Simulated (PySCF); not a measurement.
Proton affinity of tetrahydrothiophene, site by site

Molecule: `C1CCSC1` (C4H8S). Non-hydrogen atoms are numbered in `[CH2:1]1[CH2:2][CH2:3][S:4][CH2:5]1`. These are map numbers, not IUPAC locants.

Level of theory: ωB97X-D3(BJ)/def2-TZVP single points in PySCF, grid level 2; every species was optimised with PBE0-D3(BJ)/def2-SVP. Zero-point and thermal terms (298.15 K, 1 bar) come from unscaled PBE0-D3(BJ)/def2-SVP harmonic frequencies, with soft modes damped to free rotors in the entropy.

```
               site      product  PA / kcal/mol  GB / kcal/mol
S4 (sulfide sulfur)  C1CC[SH+]C1          206.6          199.5
```

PA is −ΔH and GB is −ΔG of B + H⁺ → BH⁺ in the gas phase. Sites whose products fell apart, merged with another or lost in a GFN2-xTB screen aren't listed.

In toluene the product from S4 is solvated 32.4 kcal/mol more strongly than the parent (electrostatics only).

In benzonitrile the product from S4 is solvated 53.7 kcal/mol more strongly than the parent (electrostatics only).

Measured values (NIST Chemistry WebBook, evaluated or the median of agreeing entries): proton affinity (−ΔH) 849 kJ/mol (computed 865, difference 15); gas-phase basicity (−ΔG) 819 kJ/mol (computed 835, difference 16).

Differences come from unrounded values, so a last digit can differ from that of the printed terms.

Run time: the PySCF run behind this (13 atoms in its input) took 17 min on one thread of Arm Neoverse N1, with a peak memory of 0.8 GiB. The host was shared, so the time is rough.
